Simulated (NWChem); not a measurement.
Species: acetic acid (C$_{2}$H$_{4}$O$_{2}$); SMILES CC(=O)O

```xyz
8

C     -0.0244     1.3926     0.0000
C      0.1156    -0.1002     0.0000
O     -1.0801    -0.7115     0.0000
O      1.1510    -0.7103     0.0000
H      0.9682     1.8551     0.0000
H     -0.5927     1.7144    -0.8848
H     -0.5927     1.7144     0.8848
H     -0.8970    -1.6636     0.0000
```
Atoms are numbered in this order, from 1.

All runs: NWChem. All runs use the structure optimised with PBE0/def2-SVP. Ions are spin-unrestricted doublets at the neutral geometry; other ion states weren't tried.

For level PBE/def2-SVP:

| Item | Value |
|---|---|
| −ε(HOMO) (eV) | 6.12 |

Task: What are these values for level PBE0/def2-SVP?

Result: 
- −ε(HOMO) (eV) = 7.93
